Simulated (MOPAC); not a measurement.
# RM1 run of CHNS (SMILES N=C=S)

What is the vertical ionisation energy of CHNS at RM1? 

Program for the calculation: MOPAC 23.2.5.

3 further runs of the same task are left out: 3 set aside as unsound or not needed.

## 1. Starting point

CHNS has 4 atoms, charge 0, and is taken as a singlet. SMILES: `N=C=S`. Geometry: optimised at RM1.

Bond lengths: N1–C2 1.171 Å, C2–S3 1.545 Å, N1–H4 0.981 Å. Angles: N1–C2–S3 179.6°, C2–N1–H4 179.4°.

## 2. The harmonic vibrations at RM1

mol.mop

```
rm1 thermo(298,398,100) force threads=1 aux(precision=6)
CHNS frequencies

N     -0.387194 1     0.516949 1    -0.404021 1
C      0.296305 1    -0.229912 1     0.185364 1
S      1.204556 1    -1.214685 1     0.955165 1
H     -0.964728 1     1.134351 1    -0.901208 1
```

Started as:

```bash
$ mopac mol.mop
```

mol.out, shortened:

```text
MOPAC v23.2.5
RM1 CALCULATION RESULTS
[...]
           Empirical Formula: C H N S  =     4 atoms
      MOLECULAR POINT GROUP   :   C*v
[...]
 DIPOLE           X         Y         Z       TOTAL
 POINT-CHG.    -2.704    -0.010    -0.017     2.704
 HYBRID        -1.706    -0.010    -0.007     1.706
 SUM           -4.410    -0.020    -0.024     4.411
          GRADIENT NORM =   2.72177
                              **** WARNING ****
[...]
           GRADIENT NORM SHOULD BE LESS THAN ABOUT 1.0 FOR THERMO
[...]
          ZERO POINT ENERGY      11.588 KCAL/MOL
[...]
 FREQUENCY           267.84         N 1 -- C 2         +37.4% ( 98.1%)      0.0%
[...]
 FREQUENCY           484.74         N 1 -- H 4         +42.8% ( 59.1%)      0.0%
[...]
 FREQUENCY           854.96         C 2 -- S 3         +43.3% (116.2%)    100.0%
[...]
 FREQUENCY          2224.60         N 1 -- C 2         +63.7% (100.6%)    100.0%
[...]
 FREQUENCY          3521.32         N 1 -- H 4         +96.8% ( 99.7%)    100.0%
[...]
   TEMP. (K)   PARTITION FUNCTION   H.O.F.    ENTHALPY  HEAT CAPACITY ENTROPY
                                   KCAL/MOL   CAL/MOLE    CAL/K/MOL  CAL/K/MOL
 298.00  VIB.     0.2364D+01                   914.7392     6.5994     4.7792
         ROT.     0.1035D+04                   592.1869     1.9872    15.7819
         INT.     0.2446D+04                  1506.9261     8.5866    20.5611
         TRA.     0.4391D+27                  1480.4672     4.9680    38.1473
         TOT.                       31.238    2987.3933    13.5546    58.7084
 298.00  VIB.     0.2364D+01                   914.7392     6.5994     4.7792
         ROT.     0.1035D+04                   592.1869     1.9872    15.7819
[...]
           FORCE CONSTANT IN CARTESIAN COORDINATES (Millidynes/A)
    ATOM   CHEMICAL       X               Y               Z
   NUMBER   SYMBOL  FORCE CONSTANT  FORCE CONSTANT  FORCE CONSTANT
      1       N       25.579108        0.183134        0.182745
      2       C       22.643493        0.850029        0.849696
      3       S        6.580553        0.226410        0.226312
      4       H        6.788522        0.090487        0.090385
[...]
 * JOB ENDED NORMALLY *
[...]
```

Wall time 0.08 s (1 thread of Arm Neoverse N1, shared host).

## 3. The doublet cation: the energy at RM1

run.mop

```
RM1 CHARGE=1 1SCF UHF DOUBLET DISP THREADS=1 AUX(PRECISION=6)
CHNS

N -0.387194 1 0.516949 1 -0.404021 1
C 0.296305 1 -0.229912 1 0.185364 1
S 1.204556 1 -1.214685 1 0.955165 1
H -0.964728 1 1.134351 1 -0.901208 1
```

Started as:

```bash
$ mopac run.mop
```

run.out, shortened:

```text
MOPAC v23.2.5
RM1 CALCULATION RESULTS
[...]
           Empirical Formula: C H N S  =     4 atoms
      MOLECULAR POINT GROUP   :   C*v
[...]
     SCF FIELD WAS ACHIEVED
[...]
                              SUM =        239.06627 KCAL/MOL = FINAL HEAT OF FORMATION
          TOTAL ENERGY            =       -527.38428 EV
          ELECTRONIC ENERGY       =      -1157.28542 EV
          CORE-CORE REPULSION     =        629.90114 EV
          COSMO AREA              =         86.37 SQUARE ANGSTROMS
          COSMO VOLUME            =         68.87 CUBIC ANGSTROMS
          IONIZATION POTENTIAL    =         15.469577 EV
          ALPHA SOMO LUMO (EV)    =        -16.003 -5.962
          BETA  SOMO LUMO (EV)    =        -15.470 -8.702
          NO. OF ALPHA ELECTRONS  =          8
          NO. OF BETA  ELECTRONS  =          7
          MOLECULAR WEIGHT        =         59.0856         POINT GROUP:  C*v
[...]
                             CARTESIAN COORDINATES
   1    N       -0.387194000     0.516949000    -0.404021000
   2    C        0.296305000    -0.229912000     0.185364000
   3    S        1.204556000    -1.214685000     0.955165000
   4    H       -0.964728000     1.134351000    -0.901208000
           Empirical Formula: C H N S  =     4 atoms
      MOLECULAR POINT GROUP   :   C*v
[...]
              NET ATOMIC CHARGES AND DIPOLE CONTRIBUTIONS
  ATOM NO.   TYPE          CHARGE      No. of ELECS.   s-Pop       p-Pop
    1          N          -0.080705        5.0807     1.46693     3.61377
    2          C          -0.017080        4.0171     1.25936     2.75772
    3          S           0.697742        5.3023     1.95007     3.35218
    4          H           0.400043        0.6000     0.59996
 DIPOLE           X         Y         Z       TOTAL
 POINT-CHG.    -0.600     0.636    -0.526     1.020
 HYBRID        -1.087     1.172    -0.919     1.844
 SUM           -1.687     1.808    -1.444     2.863
[...]
                    (S**2)  =    0.793415
[...]
 * JOB ENDED NORMALLY *
[...]
```

Run time: 0.04 s. Hardware: 1 thread of Arm Neoverse N1, shared host.

## 4. Results

Level: RM1.

| quantity | value |
| --- | --- |
| run 2, RM1: heat of formation | 31.2 kcal/mol |
| doublet cation: total energy | -19.38101 Eh |
| doublet cation: HOMO energy (over α and β) | -15.47 eV |
| doublet cation: LUMO energy (over α and β) | -8.70 eV |
| doublet cation: heat of formation | 239.1 kcal/mol |
| doublet cation: ⟨S²⟩ | 0.793 |
| vertical ionisation energy (to the doublet cation) | 9.012 eV |

In words: The vertical ionisation energy comes to 9.01 eV (208 kcal/mol).
